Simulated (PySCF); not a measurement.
## Substituent chemical shifts

Parent skeleton `[NH2:1][c:2]1[cH:3][cH:4][cH:5][cH:6][cH:7]1`; one hydrogen on atom 3 is replaced by X. Hydrogens on one atom are averaged.

[PySCF 2.14: GIAO PBE0/pcSseg-1 shieldings; GFN2-xTB geometry; no relativistic terms; one averaged value for each set of equivalent atoms; one conformer; isolated molecule]

δ = σ(ref) − σ, references computed at the same level: NH3 for 15N; 13C, 1H against TMS.

Parent (X = H): N1 76.5, C2 152.2, C3 116.6, C4 135.1, C5 121.7, C6 135.1, C7 116.6, H(C4) 7.41, H(C5) 6.85 ppm. Effects are Δδ = δ(X) − δ(H), positive for deshielding.

Q: Order these by the shift of N1, most shielded first.
A. X = Cl
B. X = SOCH3
C. X = propynyl
D. X = NH2

A: D (-7.7 ppm), A (-0.6 ppm), B (+1.6 ppm), C (+3.2 ppm).

Q: Order these by the shift of C6, most shielded first.
A. X = NH2
B. X = propynyl
C. X = SOCH3

A: A (-10.6 ppm), B (-0.5 ppm), C (+2.1 ppm).

Q: Order these by the shift of C4, most shielded first.
A. X = propynyl
B. X = NH2
C. X = SOCH3
D. X = Cl

A: B (-15.6 ppm), C (-4.2 ppm), D (+0.6 ppm), A (+5.0 ppm).

Experimental scales use liquid or dissolved standards, which lie at an offset from isolated NH3 (liquid NH3: subtract about 20 ppm).

Run times: 5 timed runs behind this (PBE0/pcSseg-1 NMR shielding; inputs of 14 to 19 atoms) took 11 to 51 s of wall time each (median 28 s), on one thread of Arm Neoverse V1 (where recorded). Some hosts were shared with other jobs, which can slow a run.
